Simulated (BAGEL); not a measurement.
# CF (SMILES [C]F): NEVPT2(11,8)/6-31G(d) (density fitting with cc-pvqz-jkfit, spherical functions)

Aim: the vertical doublet–quartet gap of CF at NEVPT2(11,8)/6-31G* (density fitting with cc-pvqz-jkfit, spherical functions), from 2 runs. 

Program for the calculation: BAGEL 1.2.2.

1 further run of the same task is left out (set aside as unsound or not needed).

## (1) Starting point

CF: 2 atoms, total charge 0, spin state doublet. As SMILES, `[C]F`. The shape is that of a PBE0-D4/def2-TZVP optimisation.

Bond lengths: C1–F2 1.268 Å.

## (2) A single-point energy at NEVPT2(11,8)/6-31G(d) (density fitting with cc-pvqz-jkfit, spherical functions)

File input.json:

```json
{ "bagel": [

{
  "title": "molecule",
  "basis": "6-31gs.json",
  "df_basis": "cc-pvqz-jkfit",
  "angstrom": "true",
  "geometry": [
    { "atom": "C", "xyz": [       0.000000,       0.000000,       0.003080 ] },
    { "atom": "F", "xyz": [       0.000000,       0.000000,       1.271320 ] }
  ]
},

{
  "title": "hf",
  "charge": 1
},

{
  "title": "casscf",
  "nstate": 1,
  "nact": 8,
  "nclosed": 2,
  "nspin": 1,
  "maxiter": 200,
  "natocc": "true"
},

{
  "title": "nevpt2",
  "nstate": 1,
  "nact": 8,
  "nclosed": 2,
  "nspin": 1,
  "maxiter": 200,
  "natocc": "true",
  "ncore": 2
},

{
  "title": "print",
  "file": "orbitals.molden",
  "orbitals": "true"
}

]}
```

The basis set 6-31G* is read from a file made from the Basis Set Exchange's data (not shown).

Command:

```bash
$ BAGEL_NUM_THREADS=1 BAGEL input.json > input.out
```

Log:

```text
* using 1 threads per process

  ===============================================================
  ===============================================================

  *** Geometry ***

  { "atom" : "C", "xyz" : [      0.000000,      0.000000,      0.005820 ] },
  { "atom" : "F", "xyz" : [      0.000000,      0.000000,      2.402447 ] },

  Number of auxiliary basis functions:      212

  Since a DF basis is specified, we compute 2- and 3-index integrals:
    o Being stored without compression. Storage requirement is 0.001 GB

  Number of basis functions:       28
  Number of electrons      :       15

    * METHOD: MOLECULE                             0.02

  *** RHF ***

  === Nuclear Repulsion ===
    22.5316733238

      * DIIS with orbital gradients will be used.

  === RHF iteration (6-31gs.json) ===
      0       -136.70984931          0.04479863           0.00
      1       -136.75769933          0.03911089           0.00
      2       -136.82246163          0.00285310           0.00
      3       -136.82336380          0.00093648           0.00
      4       -136.82351470          0.00026300           0.00
      5       -136.82352530          0.00004581           0.00
      6       -136.82352552          0.00000458           0.00
      7       -136.82352552          0.00000038           0.00
      8       -136.82352552          0.00000010           0.00
      9       -136.82352552          0.00000002           0.00
     10       -136.82352552          0.00000000           0.00
    * SCF iteration converged.

    * Permanent dipole moment:
           (   -0.000000,    -0.000000,     0.852105) a.u.

    * METHOD: HF                                   0.05

  ---------------------------
      CASSCF calculation
  ---------------------------

    * nstate   :      1
    * nclosed  :      2
    * nact     :      8
    * nvirt    :     18
  === CASSCF iteration (6-31gs.json) ===

    * Using the second-order algorithm

      0  0      -137.17570560     4.38e-02      0.02

      1  0      -137.22440530     6.18e-03      0.04

      2  0      -137.23336942     2.91e-03      0.03

      3  0      -137.23520843     1.69e-03      0.03

      4  0      -137.23625509     1.17e-03      0.03

[... 45 lines of this table left out ...]

     28  0      -137.23785680     1.01e-08      0.04

     29  0      -137.23785680     5.86e-09      0.03

    * Second-order optimization converged. *

     guess   0:   closed 11111...             open .....1..

  === FCI iteration ===

      0  0      -137.16037241     1.16e-02      0.00
      1  0      -137.23006914     4.10e-03      0.00
      2  0      -137.23713742     1.16e-03      0.00
      3  0      -137.23780518     2.82e-04      0.00
      4  0      -137.23785103     9.00e-05      0.00
      5  0      -137.23785624     2.60e-05      0.00
      6  0      -137.23785675     8.31e-06      0.00
      7  0      -137.23785679     2.35e-06      0.00
      8  0      -137.23785680     4.25e-07      0.00
      9  0      -137.23785680     9.46e-08      0.00
     10  0      -137.23785680     1.91e-08      0.00
     11  0      -137.23785680     4.80e-09      0.00
     12  0      -137.23785680     1.01e-09      0.00
     13  0      -137.23785680     1.86e-10      0.00
     14  0 *    -137.23785680     3.78e-11      0.00

     * ci vector, state   0, <S^2> = 0.7500
       22222a..     0.9845783429
       2222.a2.     0.0777589533
       222.2a.2     0.0721138506
       222baaba     0.0539686416
       222abaab     0.0538176131

    * METHOD: CASSCF                               1.04

    * freezing 2 orbitals

  === DF-NEVPT2 calculation ===

    * 3-index integral transformation done
    * assembly done

      NEVPT2 correlation energy:   -0.1635896688      0.01

          (+0)      0.0000000000
          (+0)'     0.0000000000
          (+1)      0.0000000000
          (+1)'     0.0000000000
          (+2)      0.0000000000
          (-1)      0.0000000000
          (-1)'    -0.0754058679
          (-2)     -0.0881838008

      NEVPT2 total energy:       -137.4014464665

    * METHOD: NEVPT2                               7.61

    * METHOD: PRINT                                0.00

  ===============================================================
```

Run time: 9 s. Hardware: 1 thread of Arm Neoverse V1, shared host; peak memory 0.48 GiB.

## (3) The quartet

File input.json:

```json
{ "bagel": [

{
  "title": "molecule",
  "basis": "6-31gs.json",
  "df_basis": "cc-pvqz-jkfit",
  "angstrom": "true",
  "geometry": [
    { "atom": "C", "xyz": [    0.000000,    0.000000,    0.003080 ] },
    { "atom": "F", "xyz": [    0.000000,    0.000000,    1.271320 ] }
  ]
},
{
  "title": "hf",
  "charge": 1
},
{
  "title": "casscf",
  "nstate": 1,
  "nact": 8,
  "nclosed": 2,
  "nspin": 3,
  "maxiter": 200,
  "natocc": "true"
},
{
  "title": "nevpt2",
  "nstate": 1,
  "nact": 8,
  "nclosed": 2,
  "nspin": 3,
  "maxiter": 200,
  "natocc": "true",
  "ncore": 2
},
{
  "title": "print",
  "file": "orbitals.molden",
  "orbitals": "true"
}

]}
```

The basis set 6-31G* is read from a file made from the Basis Set Exchange's data (not shown).

Command:

```bash
$ BAGEL_NUM_THREADS=1 BAGEL input.json > input.out
```

Log:

```text
* using 1 threads per process

  ===============================================================
  ===============================================================

  *** Geometry ***

  { "atom" : "C", "xyz" : [      0.000000,      0.000000,      0.005820 ] },
  { "atom" : "F", "xyz" : [      0.000000,      0.000000,      2.402447 ] },

  Number of auxiliary basis functions:      212

  Since a DF basis is specified, we compute 2- and 3-index integrals:
    o Being stored without compression. Storage requirement is 0.001 GB

  Number of basis functions:       28
  Number of electrons      :       15

    * METHOD: MOLECULE                             0.02

  *** RHF ***

  === Nuclear Repulsion ===
    22.5316733238

      * DIIS with orbital gradients will be used.

  === RHF iteration (6-31gs.json) ===
      0       -136.70984931          0.04479863           0.00
      1       -136.75769933          0.03911089           0.00
      2       -136.82246163          0.00285310           0.00
      3       -136.82336380          0.00093648           0.00
      4       -136.82351470          0.00026300           0.00
      5       -136.82352530          0.00004581           0.00
      6       -136.82352552          0.00000458           0.00
      7       -136.82352552          0.00000038           0.00
      8       -136.82352552          0.00000010           0.00
      9       -136.82352552          0.00000002           0.00
     10       -136.82352552          0.00000000           0.00
    * SCF iteration converged.

    * Permanent dipole moment:
           (   -0.000000,    -0.000000,     0.852105) a.u.

    * METHOD: HF                                   0.04

  ---------------------------
      CASSCF calculation
  ---------------------------

    * nstate   :      1
    * nclosed  :      2
    * nact     :      8
    * nvirt    :     18
  === CASSCF iteration (6-31gs.json) ===

    * Using the second-order algorithm

      0  0      -137.07129922     3.96e-02      0.01

      1  0      -137.11035211     3.38e-03      0.03

      2  0      -137.11629909     9.93e-04      0.03

      3  0      -137.11642620     3.02e-04      0.03

      4  0      -137.11643330     8.73e-05      0.03

      5  0      -137.11643383     2.41e-05      0.03

      6  0      -137.11643387     6.53e-06      0.03

      7  0      -137.11643387     1.75e-06      0.03

      8  0      -137.11643387     4.74e-07      0.03

      9  0      -137.11643387     1.31e-07      0.03

     10  0      -137.11643387     3.78e-08      0.03

     11  0      -137.11643387     1.14e-08      0.02

     12  0      -137.11643387     3.65e-09      0.02

    * Second-order optimization converged. *

     guess   0:   closed 1111....             open ....111.

  === FCI iteration ===

      0  0      -137.07983513     1.26e-02      0.00
      1  0      -137.11316127     3.74e-03      0.00
      2  0      -137.11618324     1.01e-03      0.00
      3  0      -137.11642121     2.42e-04      0.00
      4  0      -137.11643269     7.12e-05      0.00
      5  0      -137.11643373     2.46e-05      0.00
      6  0      -137.11643386     7.26e-06      0.00
      7  0      -137.11643387     1.91e-06      0.00
      8  0      -137.11643387     6.02e-07      0.00
      9  0      -137.11643387     1.95e-07      0.00
     10  0      -137.11643387     5.37e-08      0.00
     11  0      -137.11643387     1.22e-08      0.00
     12  0      -137.11643387     2.67e-09      0.00
     13  0      -137.11643387     6.14e-10      0.00
     14  0      -137.11643387     1.19e-10      0.00
     15  0 *    -137.11643387     2.71e-11      0.00

     * ci vector, state   0, <S^2> = 3.7500
       2222aaa.     0.9916965340
       222.aaa2     0.0749899789

    * METHOD: CASSCF                               0.33

    * freezing 2 orbitals

  === DF-NEVPT2 calculation ===

    * 3-index integral transformation done
    * assembly done

      NEVPT2 correlation energy:   -0.1677343307      0.01

          (+0)      0.0000000000
          (+0)'     0.0000000000
          (+1)      0.0000000000
          (+1)'     0.0000000000
          (+2)      0.0000000000
          (-1)      0.0000000000
          (-1)'    -0.0624400558
          (-2)     -0.1052942748

      NEVPT2 total energy:       -137.2841682018

    * METHOD: NEVPT2                               7.26

    * METHOD: PRINT                                0.00

  ===============================================================
```

Run time: 7.8 s. Hardware: 1 thread of Arm Neoverse V1, shared host; peak memory 0.47 GiB.

## (4) What came out

Level: NEVPT2(11,8)/6-31G* (density fitting with cc-pvqz-jkfit, spherical functions), 2 core orbitals frozen.

| quantity | value |
| --- | --- |
| doublet: total energy | -137.40145 Eh |
| quartet: total energy | -137.28417 Eh |
| vertical energy of the quartet above the doublet | 3.191 eV |

At this shape the quartet lies 3.19 eV (74 kcal/mol) above the doublet.
